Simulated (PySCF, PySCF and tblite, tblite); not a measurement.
# C3H6O: conformers and averaged spectra, part 3 of 3

PySCF and tblite. Atoms count from 0. The steps go on from the part before.

## (16) Couplings, conformer 3: B3LYP/pcJ-1

What the job is given:

```
{"job": {"xc": "B3LYP", "basis": "pcJ-1", "kind": "j"}, "charge": 0, "multiplicity": 1}
C      1.717631     0.043182    -0.059460
C      0.452586    -0.288734    -0.315021
C     -0.752201     0.348230     0.308924
O     -1.635133    -0.577099     0.890231
H      1.965803     0.820856     0.670459
H      2.553785    -0.442733    -0.569075
H      0.245519    -1.076127    -1.053489
H     -1.265867     0.971111    -0.454466
H     -0.437162     1.033976     1.110583
H     -1.946537    -1.169759     0.198479
```

Output:

```text
coarse grid: 8064 points
cycle   1  E = -192.9989705329  dE =  3.224e-01  |g| = 6.858e-01  |ddm| = 2.385e+00
cycle   2  E = -192.9075600736  dE =  9.141e-02  |g| = 1.003e+00  |ddm| = 1.241e+00
cycle   3  E = -193.0850272374  dE = -1.775e-01  |g| = 9.060e-02  |ddm| = 8.030e-01
cycle   4  E = -193.0864760217  dE = -1.449e-03  |g| = 3.711e-02  |ddm| = 9.116e-02
cycle   5  E = -193.0868021042  dE = -3.261e-04  |g| = 6.469e-03  |ddm| = 3.123e-02
cycle   6  E = -193.0868069988  dE = -4.895e-06  |g| = 4.240e-03  |ddm| = 7.201e-03
cycle   7  E = -193.0868115404  dE = -4.542e-06  |g| = 3.847e-04  |ddm| = 3.013e-03
final grid: 77064 points
cycle   8  E = -193.1293138022  dE = -9.498e-05  |g| = 4.905e-03  |ddm| = 1.246e-02
cycle   9  E = -193.1293119787  dE =  1.824e-06  |g| = 5.438e-03  |ddm| = 7.204e-03
cycle  10  E = -193.1293189605  dE = -6.982e-06  |g| = 7.366e-04  |ddm| = 4.120e-03
cycle  11  E = -193.1293190037  dE = -4.317e-08  |g| = 5.337e-04  |ddm| = 7.785e-04
cycle  12  E = -193.1293190517  dE = -4.807e-08  |g| = 2.236e-05  |ddm| = 3.278e-04
cycle  13  E = -193.1293190517  dE = -1.080e-12  |g| = 2.173e-05  |ddm| = 3.225e-05
converged SCF energy = -193.1293190517

Indirect spin-spin couplings (Hz)
  i      j    bonds     total        FC       PSO       DSO        SD
  0 C    1 C    1     76.445    86.431   -10.120     0.134         -
  0 C    2 C    2      2.685     2.892    -0.165    -0.042         -
  0 C    3 O    3     -0.910    -1.010     0.057     0.044         -
  0 C    4 H    1    164.743   163.735     0.470     0.538         -
  0 C    5 H    1    169.284   168.299     0.482     0.503         -
  0 C    6 H    2      0.255     2.029    -1.247    -0.527         -
  0 C    7 H    3      6.702     6.815     0.242    -0.355         -
  0 C    8 H    3      6.474     6.748    -0.274    -0.000         -
  0 C    9 H    4     -0.338    -0.284     0.322    -0.375         -
  1 C    2 C    1     47.570    48.747    -1.396     0.219         -
  1 C    3 O    2      0.433    -0.451     0.871     0.013         -
  1 C    4 H    2     -0.997     0.943    -1.432    -0.508         -
  1 C    5 H    2     -1.392     0.421    -1.279    -0.533         -
  1 C    6 H    1    156.537   155.428     0.312     0.797         -
  1 C    7 H    2     -3.092    -3.009     0.036    -0.119         -
  1 C    8 H    2     -2.688    -2.384    -0.150    -0.153         -
  1 C    9 H    3      1.107     1.128    -0.007    -0.014         -
  2 C    3 O    1     20.796    21.856    -0.969    -0.091         -
  2 C    4 H    3      8.347     8.441    -0.111     0.017         -
  2 C    5 H    3     13.852    13.915     0.395    -0.457         -
  2 C    6 H    2      3.357     3.510     0.065    -0.218         -
  2 C    7 H    1    141.552   140.404     0.236     0.912         -
  2 C    8 H    1    148.739   147.764     0.044     0.931         -
  2 C    9 H    2     -2.991    -3.164     0.766    -0.594         -
  3 O    4 H    4      0.405     0.331    -0.052     0.126         -
  3 O    5 H    4      0.170     0.131    -0.143     0.182         -
  3 O    6 H    3     -1.735    -1.601    -0.210     0.076         -
  3 O    7 H    2     -3.550    -3.107    -0.661     0.218         -
  3 O    8 H    2    -15.900   -15.178    -0.851     0.129         -
  3 O    9 H    1    -70.235   -57.296   -12.636    -0.303         -
  4 H    5 H    2      1.840     1.630     3.708    -3.497         -
  4 H    6 H    3     17.858    18.403     2.706    -3.251         -
  4 H    7 H    4     -2.622    -2.492     0.840    -0.970         -
  4 H    8 H    4     -0.809    -0.829    -1.463     1.483         -
  5 H    6 H    3     11.373    11.833     0.178    -0.637         -
  5 H    7 H    4     -2.079    -1.948     1.467    -1.598         -
  5 H    8 H    4     -0.708    -0.552     1.520    -1.676         -
  6 H    7 H    3      3.340     3.409     0.815    -0.885         -
  6 H    8 H    3     11.616    11.767     2.767    -2.918         -
  7 H    8 H    2    -15.368   -15.394     2.025    -1.999         -
  7 H    9 H    3      1.589     1.751     0.921    -1.084         -
  8 H    9 H    3     17.404    17.480     4.575    -4.651         -
```

Run time: 7.6 s. Hardware: 1 thread of Arm Neoverse V1, shared host; peak memory 0.72 GiB.

Key values: HOMO -7.44 eV, LUMO -0.15 eV; dipole 1.66 D.

## (17) Couplings, conformer 4: B3LYP/pcJ-1

What the job is given:

```
{"job": {"xc": "B3LYP", "basis": "pcJ-1", "kind": "j"}, "charge": 0, "multiplicity": 1}
C      1.706160     0.258455    -0.370780
C      0.603928     0.091174     0.358442
C     -0.770309    -0.095480    -0.195484
O     -1.658620     0.755305     0.482686
H      1.667069     0.307668    -1.464202
H      2.690661     0.351373     0.094889
H      0.665628     0.058317     1.453191
H     -1.054484    -1.161503    -0.058928
H     -0.757318     0.093387    -1.288256
H     -2.553187     0.533888     0.208149
```

Output:

```text
coarse grid: 8064 points
cycle   1  E = -192.9981370836  dE =  3.280e-01  |g| = 6.889e-01  |ddm| = 2.385e+00
cycle   2  E = -192.9045843719  dE =  9.355e-02  |g| = 1.009e+00  |ddm| = 1.257e+00
cycle   3  E = -193.0855417974  dE = -1.810e-01  |g| = 7.927e-02  |ddm| = 8.108e-01
cycle   4  E = -193.0865399904  dE = -9.982e-04  |g| = 3.771e-02  |ddm| = 7.905e-02
cycle   5  E = -193.0868719128  dE = -3.319e-04  |g| = 7.334e-03  |ddm| = 3.017e-02
cycle   6  E = -193.0868795371  dE = -7.624e-06  |g| = 4.683e-03  |ddm| = 7.646e-03
cycle   7  E = -193.0868850355  dE = -5.498e-06  |g| = 2.314e-04  |ddm| = 3.359e-03
final grid: 77064 points
cycle   8  E = -193.1291376223  dE = -9.557e-05  |g| = 4.977e-03  |ddm| = 1.341e-02
cycle   9  E = -193.1291351941  dE =  2.428e-06  |g| = 5.695e-03  |ddm| = 7.583e-03
cycle  10  E = -193.1291429996  dE = -7.805e-06  |g| = 9.176e-04  |ddm| = 4.433e-03
cycle  11  E = -193.1291430879  dE = -8.825e-08  |g| = 6.547e-04  |ddm| = 9.685e-04
cycle  12  E = -193.1291431900  dE = -1.021e-07  |g| = 8.432e-05  |ddm| = 4.427e-04
cycle  13  E = -193.1291431914  dE = -1.378e-09  |g| = 1.689e-05  |ddm| = 6.750e-05
cycle  14  E = -193.1291431914  dE = -4.832e-11  |g| = 2.343e-06  |ddm| = 1.136e-05
converged SCF energy = -193.1291431914

Indirect spin-spin couplings (Hz)
  i      j    bonds     total        FC       PSO       DSO        SD
  0 C    1 C    1     77.568    87.525   -10.092     0.135         -
  0 C    2 C    2      3.354     3.572    -0.176    -0.042         -
  0 C    3 O    3     -4.193    -4.134    -0.101     0.042         -
  0 C    4 H    1    163.641   162.587     0.513     0.541         -
  0 C    5 H    1    169.613   168.603     0.504     0.505         -
  0 C    6 H    2      1.057     2.761    -1.160    -0.544         -
  0 C    7 H    3      6.456     6.580     0.221    -0.345         -
  0 C    8 H    3      6.329     6.618    -0.293     0.004         -
  0 C    9 H    4      1.197     1.197     0.515    -0.515         -
  1 C    2 C    1     51.527    52.748    -1.441     0.220         -
  1 C    3 O    2     -9.956   -10.194     0.242    -0.003         -
  1 C    4 H    2     -1.849     0.083    -1.422    -0.510         -
  1 C    5 H    2     -0.694     1.123    -1.292    -0.526         -
  1 C    6 H    1    163.103   162.128     0.175     0.800         -
  1 C    7 H    2     -7.272    -7.209     0.040    -0.102         -
  1 C    8 H    2     -2.642    -2.312    -0.182    -0.148         -
  1 C    9 H    3     10.980    11.040     0.688    -0.748         -
  2 C    3 O    1     19.091    20.248    -1.064    -0.092         -
  2 C    4 H    3      8.509     8.607    -0.115     0.017         -
  2 C    5 H    3     14.404    14.474     0.391    -0.461         -
  2 C    6 H    2      2.110     2.263     0.061    -0.214         -
  2 C    7 H    1    139.448   138.270     0.260     0.917         -
  2 C    8 H    1    144.227   143.174     0.115     0.938         -
  2 C    9 H    2     -2.351    -2.388     0.647    -0.610         -
  3 O    4 H    4      1.266     1.213    -0.081     0.134         -
  3 O    5 H    4      0.339     0.352    -0.183     0.171         -
  3 O    6 H    3     -2.339    -2.255    -0.076    -0.009         -
  3 O    7 H    2     -2.608    -2.127    -0.699     0.218         -
  3 O    8 H    2     -3.271    -2.778    -0.708     0.215         -
  3 O    9 H    1    -70.868   -57.988   -12.590    -0.290         -
  4 H    5 H    2      1.965     1.748     3.713    -3.496         -
  4 H    6 H    3     18.465    19.000     2.717    -3.252         -
  4 H    7 H    4     -3.077    -2.946     0.806    -0.937         -
  4 H    8 H    4     -0.932    -0.948    -1.473     1.489         -
  4 H    9 H    5     -0.293    -0.159     1.284    -1.417         -
  5 H    6 H    3     11.543    11.984     0.239    -0.681         -
  5 H    7 H    4     -2.899    -2.763     1.453    -1.588         -
  5 H    8 H    4     -0.819    -0.658     1.522    -1.683         -
  5 H    9 H    5      0.297     0.410     1.668    -1.781         -
  6 H    7 H    3      3.606     3.675     0.807    -0.876         -
  6 H    8 H    3     10.829    10.973     2.779    -2.923         -
  6 H    9 H    4     -0.375    -0.248     2.434    -2.562         -
  7 H    8 H    2    -11.695   -11.736     2.032    -1.991         -
  7 H    9 H    3      3.413     3.569     0.560    -0.717         -
  8 H    9 H    3     -0.071     0.133     1.102    -1.306         -
```

Wall time 7.8 s (1 thread of Arm Neoverse V1, shared host); peak memory 0.72 GiB.

This run: HOMO -7.18 eV, LUMO -0.09 eV; dipole 1.72 D.

## (18) Couplings, conformer 5: B3LYP/pcJ-1

What the job is given:

```
{"job": {"xc": "B3LYP", "basis": "pcJ-1", "kind": "j"}, "charge": 0, "multiplicity": 1}
C     -1.462022    -0.584224     0.095544
C     -0.714078     0.496198    -0.120361
C      0.775930     0.525329    -0.024868
O      1.270668    -0.728544     0.342119
H     -0.998493    -1.535923     0.366008
H     -2.550592    -0.545769     0.009677
H     -1.180653     1.450715    -0.391925
H      1.063067     1.315032     0.702959
H      1.178545     0.860475    -1.005838
H      2.227684    -0.670745     0.403893
```

Output:

```text
coarse grid: 8064 points
cycle   1  E = -192.9953801176  dE =  3.469e-01  |g| = 6.997e-01  |ddm| = 2.378e+00
cycle   2  E = -192.8853225495  dE =  1.101e-01  |g| = 1.050e+00  |ddm| = 1.405e+00
cycle   3  E = -193.0865607767  dE = -2.012e-01  |g| = 8.603e-02  |ddm| = 9.391e-01
cycle   4  E = -193.0876079673  dE = -1.047e-03  |g| = 4.988e-02  |ddm| = 9.271e-02
cycle   5  E = -193.0881742144  dE = -5.662e-04  |g| = 1.449e-02  |ddm| = 4.150e-02
cycle   6  E = -193.0882209627  dE = -4.675e-05  |g| = 3.990e-03  |ddm| = 1.188e-02
cycle   7  E = -193.0882248393  dE = -3.877e-06  |g| = 2.149e-04  |ddm| = 3.147e-03
final grid: 77064 points
cycle   8  E = -193.1303639711  dE = -9.581e-05  |g| = 4.853e-03  |ddm| = 1.440e-02
cycle   9  E = -193.1303621922  dE =  1.779e-06  |g| = 5.359e-03  |ddm| = 7.326e-03
cycle  10  E = -193.1303691466  dE = -6.954e-06  |g| = 5.370e-04  |ddm| = 4.062e-03
cycle  11  E = -193.1303691414  dE =  5.196e-09  |g| = 5.355e-04  |ddm| = 6.776e-04
cycle  12  E = -193.1303692015  dE = -6.007e-08  |g| = 4.846e-05  |ddm| = 3.756e-04
cycle  13  E = -193.1303692019  dE = -4.251e-10  |g| = 2.392e-05  |ddm| = 4.749e-05
converged SCF energy = -193.1303692019

Indirect spin-spin couplings (Hz)
  i      j    bonds     total        FC       PSO       DSO        SD
  0 C    1 C    1     78.297    88.084    -9.932     0.144         -
  0 C    2 C    2     -2.181    -1.824    -0.309    -0.048         -
  0 C    3 O    3     -5.898    -6.087     0.198    -0.008         -
  0 C    4 H    1    171.094   170.176     0.312     0.607         -
  0 C    5 H    1    167.585   166.494     0.555     0.536         -
  0 C    6 H    2     -1.345     0.401    -1.196    -0.550         -
  0 C    7 H    3      5.617     5.731     0.319    -0.433         -
  0 C    8 H    3      5.555     5.668     0.312    -0.425         -
  0 C    9 H    4      0.631     0.793     0.466    -0.628         -
  1 C    2 C    1     50.060    51.468    -1.629     0.222         -
  1 C    3 O    2     -8.829    -9.138     0.307     0.003         -
  1 C    4 H    2     -3.075    -1.141    -1.470    -0.464         -
  1 C    5 H    2      0.150     1.947    -1.282    -0.515         -
  1 C    6 H    1    160.885   159.685     0.427     0.772         -
  1 C    7 H    2     -6.866    -6.746    -0.010    -0.110         -
  1 C    8 H    2     -6.951    -6.840    -0.005    -0.107         -
  1 C    9 H    3     11.485    11.623     0.631    -0.770         -
  2 C    3 O    1     18.700    19.410    -0.613    -0.096         -
  2 C    4 H    3      7.082     7.169    -0.005    -0.082         -
  2 C    5 H    3     10.564    10.679     0.368    -0.483         -
  2 C    6 H    2     11.847    12.023     0.026    -0.201         -
  2 C    7 H    1    141.910   140.739     0.248     0.923         -
  2 C    8 H    1    141.810   140.640     0.247     0.924         -
  2 C    9 H    2     -2.139    -2.109     0.591    -0.620         -
  3 O    5 H    4     -0.758    -0.817    -0.134     0.193         -
  3 O    6 H    3     -7.219    -7.322    -0.188     0.291         -
  3 O    7 H    2     -2.649    -2.193    -0.673     0.217         -
  3 O    8 H    2     -2.780    -2.324    -0.672     0.216         -
  3 O    9 H    1    -75.347   -62.440   -12.598    -0.308         -
  4 H    5 H    2      2.724     2.488     3.708    -3.472         -
  4 H    6 H    3     18.295    18.834     2.710    -3.249         -
  4 H    7 H    4     -3.580    -3.402     1.325    -1.504         -
  4 H    8 H    4     -3.661    -3.482     1.285    -1.463         -
  4 H    9 H    5     -0.161    -0.043     2.133    -2.251         -
  5 H    6 H    3     12.032    12.498     0.242    -0.708         -
  5 H    7 H    4     -3.540    -3.405     1.548    -1.683         -
  5 H    8 H    4     -3.658    -3.522     1.542    -1.677         -
  5 H    9 H    5     -0.254    -0.091     2.046    -2.209         -
  6 H    7 H    3      3.317     3.358     0.433    -0.474         -
  6 H    8 H    3      3.172     3.214     0.468    -0.511         -
  6 H    9 H    4      2.059     2.184     2.373    -2.498         -
  7 H    8 H    2    -18.054   -18.121     2.029    -1.961         -
  7 H    9 H    3      1.638     1.843     0.784    -0.990         -
  8 H    9 H    3      1.393     1.603     0.841    -1.051         -
```

Wall time 7.6 s (1 thread of Arm Neoverse V1, shared host); peak memory 0.73 GiB.

Key values: HOMO -6.94 eV, LUMO 0.37 eV; dipole 1.92 D.

## (19) Boltzmann average: properties at PBE0/pcSseg-1 in chloroform

What the job is given:

```
{"job": {"study": "conf", "smiles": "C=CCO", "search": {"seed": 1242, "n_embed": 90, "ff_keep": 18, "window": 3.0, "nmax": 6, "temps": [250, 273.15, 298.15, 323.15, 373.15], "t_ref": 298.15, "order": 0.002, "geom": true}, "level": {"nmr": {"xc": "PBE0", "basis": "pcSseg-1", "solvent": "chloroform"}, "j": {"xc": "B3LYP", "basis": "pcJ-1"}}, "kind": "conf"}, "charge": 0, "multiplicity": 1}
C      1.530976     0.018712     0.093169
C      0.569378    -0.903700     0.062519
C     -0.874718    -0.609996    -0.215522
O     -1.133039     0.700909    -0.622571
H      1.297419     1.074411    -0.073125
H      2.571131    -0.245183     0.297942
H      0.811783    -1.957041     0.250603
H     -1.459512    -0.775678     0.707063
H     -1.257608    -1.356459    -0.943580
H     -0.640934     0.853408    -1.437173
```

Output:

```text
conformer  sym    E(xTB)   E(DFT)   G(298.15 K)  weight  dipole/D
    1     C1      0.000    0.000    0.000   0.6170    1.779
    2     C1      0.325    0.605    0.535   0.2500    1.779
    3     C1      0.599    1.881    1.737   0.0329    1.889
    4     C1      1.984    2.165    1.865   0.0265    2.027
    5     Cs      2.106    1.113    1.260   0.0736    2.358

mean shielding (ppm) by class
class atoms           250 K   273.15 K   298.15 K   323.15 K   373.15 K
  0 C  0             65.131     64.994     64.865     64.752     64.568
  1 C  1             34.451     34.522     34.592     34.656     34.764
  2 C  2             117.99    117.931    117.873    117.822    117.735
  3 O  3            310.749    310.533    310.349    310.205    310.007
  4 H  4             25.598       25.6     25.603     25.605     25.608
  5 H  5              25.74     25.743     25.746     25.749     25.753
  6 H  6             24.923     24.924     24.926     24.928     24.931
  7 H  7,8            26.98     26.981     26.981     26.981      26.98
  8 H  9             30.805       30.8     30.793     30.788     30.777
```

The search (ETKDG, MMFF94s, GFN2-xTB) embedded 90 structures, kept 5 distinct ones after the force field and 5 after xTB; 5 were carried on (window 3.0 kcal/mol at the search's own energies). Energies: PBE0/pcSseg-1 in chloroform with D3(BJ).

The conformers at 298 K:

```csv
no.,group,mirror pair,ΔE xTB,ΔE DFT,ΔG,weight (%),μ (D),C0–C1–C2–O3 (°),C1–C2–O3–H9 (°),"A, B, C (GHz)"
1,C1,yes,0.00,0.00,0.00,61.7,1.78,8,60,"16.97, 5.98, 4.61"
2,C1,yes,0.33,0.60,0.54,25.0,1.78,-125,57,"26.28, 4.33, 4.22"
3,C1,yes,0.60,1.88,1.74,3.3,1.89,-127,-61,"27.78, 4.26, 4.10"
4,C1,yes,1.98,2.17,1.86,2.7,2.03,-133,-172,"29.14, 4.29, 4.09"
5,Cs,no,2.11,1.11,1.26,7.4,2.36,-1,-179,"17.31, 6.07, 4.62"
```

Energies in kcal/mol. ΔG holds xTB vibrations and rotation, symmetry numbers and mirror pairs.

Weights (%) by temperature:

| no. | 250 K | 273 K | 298 K | 323 K | 373 K |
| --- | --- | --- | --- | --- | --- |
| 1 | 67.5 | 64.6 | 61.7 | 59.1 | 54.8 |
| 2 | 23.1 | 24.1 | 25.0 | 25.6 | 26.3 |
| 5 | 5.8 | 6.6 | 7.4 | 8.0 | 9.1 |
| 3 | 2.0 | 2.6 | 3.3 | 4.0 | 5.2 |
| 4 | 1.5 | 2.1 | 2.7 | 3.3 | 4.5 |

How the weights hang on the way they are made:

```
                                  scheme    1   2   5   3   4  mean μ (D)
                         DFT free energy   62  25   7   3   3        1.83
            DFT energy, symmetry counted   66  24   5   3   2        1.82
                        DFT energy alone   63  23  10   3   2        1.84
            xTB energy, symmetry counted   50  29   1  18   2        1.81
                         xTB free energy   46  30   1  21   3        1.81
                   lowest conformer only  100   0   0   0   0        1.78
                           equal weights   20  20  20  20  20        1.97
conformers found from three starts alone    0  90   0   0  10        1.80
```

Shifts against references run at the same level (13C TMS 185.2, 17O H2O 341.0, 1H TMS 31.25 ppm of shielding), by class of atoms, at 298 K:

```
 atoms                                 environment  no. 1  no. 2  no. 5  average
    C1                                   alkene CH  151.4  149.9  147.0    150.6
    C0                        terminal =CH2 carbon  118.2  125.4  118.3    120.3
    C2                 allylic sp3 CH2 bonded to O   66.4   69.3   66.0     67.3
    H6                    hydrogen on an alkene CH   6.33   6.35   6.19     6.32
    H4          hydrogen on a terminal =CH2 carbon   5.68   5.55   5.77     5.64
    H5          hydrogen on a terminal =CH2 carbon   5.54   5.43   5.48     5.50
H7, H8  hydrogen on an allylic sp3 CH2 bonded to O   4.29   4.14   4.45     4.27
    H9               hydrogen on an alcohol oxygen   0.41   0.38   1.01     0.45
    O3                              alcohol oxygen   26.1   44.4   20.5     30.6
```

Couplings (Hz, B3LYP/pcJ-1; one pair named for each class), from conformers that hold 100 % of the weight:

```csv
pair,bonds,no. 1,no. 2,no. 5,average
C0–H5,1,170.5,169.1,167.6,169.8
C0–H4,1,165.9,163.7,171.1,165.6
C1–H6,1,159.8,161.9,160.9,160.4
C2–H7,1,145.2,145.5,141.9,144.9
C0–C1,1,78.0,75.1,78.3,77.2
O3–H9,1,-70.3,-69.7,-75.3,-70.5
C1–C2,1,44.8,46.2,50.1,45.8
C2–O3,1,20.9,20.1,18.7,20.5
H7–H8,2,-21.3,-14.5,-18.1,-18.9
C2–H6,2,11.1,3.1,11.8,8.7
O3–H7,2,-8.8,-8.2,-2.7,-8.1
C1–H7,2,-4.8,-2.6,-6.9,-4.3
C2–H9,2,-3.3,-3.2,-2.1,-3.1
H4–H5,2,2.3,2.1,2.7,2.2
C1–H4,2,-2.5,-1.3,-3.1,-2.2
C1–O3,2,0.3,0.1,-8.8,-0.7
H4–H6,3,18.4,18.3,18.3,18.3
H5–H6,3,11.8,11.2,12.0,11.7
C2–H5,3,10.6,13.7,10.6,11.6
H7–H9,3,9.3,9.3,1.5,8.5
C2–H4,3,7.0,8.3,7.1,7.4
C0–H7,3,5.6,6.6,5.6,5.9
H6–H7,3,3.0,7.8,3.2,4.5
O3–H6,3,-1.8,-0.8,-7.2,-2.0
H4–H7,4,-3.5,-1.6,-3.6,-2.9
H5–H7,4,-3.4,-1.3,-3.6,-2.8
```

Effective distances for nuclear Overhauser effects, ⟨r⁻⁶⟩^(−1/6) over all pairs of two classes (Å): H4···H5 1.87; H5···H6 2.46; H7···H9 2.49; H4···H9 2.56; H6···H7 2.58; H4···H7 3.06; H4···H6 3.09; H6···H9 3.24.

## (20) Summary of results

What follows sums up all 3 parts.

```
                                         quantity                                                value
                                       conformers  5; the first in weight is no. 1 (C1), 62 % at 298 K
                          root-mean-square dipole                                               1.84 D
averaged 13C shifts (PBE0/pcSseg-1 in chloroform)                               150.6, 120.3, 67.3 ppm
 averaged 1H shifts (PBE0/pcSseg-1 in chloroform)                     6.32, 5.64, 5.50, 4.27, 0.45 ppm
```

What this shows: Conformer 1 leads with 62 % at 298 K, and its share goes from 68 % at 250 K to 55 % at 373 K. Among conformers over 5 %, C0 differs by 7.2 ppm, while the average moves by 0.6 ppm from 250 to 373 K. Among vicinal couplings, H7–H9 differs most between the conformers listed (9.3 for no. 1, 9.3 for no. 2, 1.5 for no. 5; average 8.5 Hz). Protons on O, N, S or Se exchange and bind to solvent, so their values hold for the lone molecule only.
